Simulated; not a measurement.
# PH− (quartet): inputs that go wrong at distance P1–H2 = 3.358 Å

1 input is run for PH− (quartet) as typed; the log has to tell whether the result can be used and what must change.

Computed with an electronic-structure code, Gaussian basis. Level: the settings change from run to run.

15 further runs of the same task are left out: 14 that didn't finish, 1 set aside as unsound or not needed.

### Step 1. What is computed

The geometry derives from a PBE0/def2-TZVPD stationary point (not a proven minimum). One bond is set to the value named and the two fragments are kept rigid.

2 atoms, charge -1, spin multiplicity 4.

Atoms are counted from 1 here; the program's logs count them from 0.

No contacts short enough for the rule that draws bonds.

### Step 2. Input 1

The input, in.yaml:

```yaml
crystal:
  periodic: [false, false, false]
  atoms:
    - {symbol: P, position_ang: [0.000000, 0.000000, 0.000000]}
    - {symbol: H, position_ang: [0.000000, 0.000000, 3.358000]}
basis:
  gaussian: {orbitals: "6-31++G**"}
total_charge: -1
magnetization: {spin_polarized: false, initial_magnetization: 3}
correlation: {active_space: {window: {electrons: 5, orbitals: 5}, places: [1, 2]}}
```

Command:

```bash
> dft run in.yaml --threads 1 --pin off --events-out ev --progress --plain --max-ram 2393MiB
```

The program printed:

```text
Error: invalid value for `correlation.active_space`: name one of window, places and ras
```

Run time: 0.03 s. Hardware: 1 thread of Arm Neoverse V2, shared host.

**Diagnosis.** The run was refused. The active space is defined twice. Cure: keep one definition.

### Step 3. How the runs ended

```
input                  level    ended                              cause    time
    1  CASSCF(5,5)/6-31++G**  refused  the active space is defined twice  0.03 s
```

1 refused.
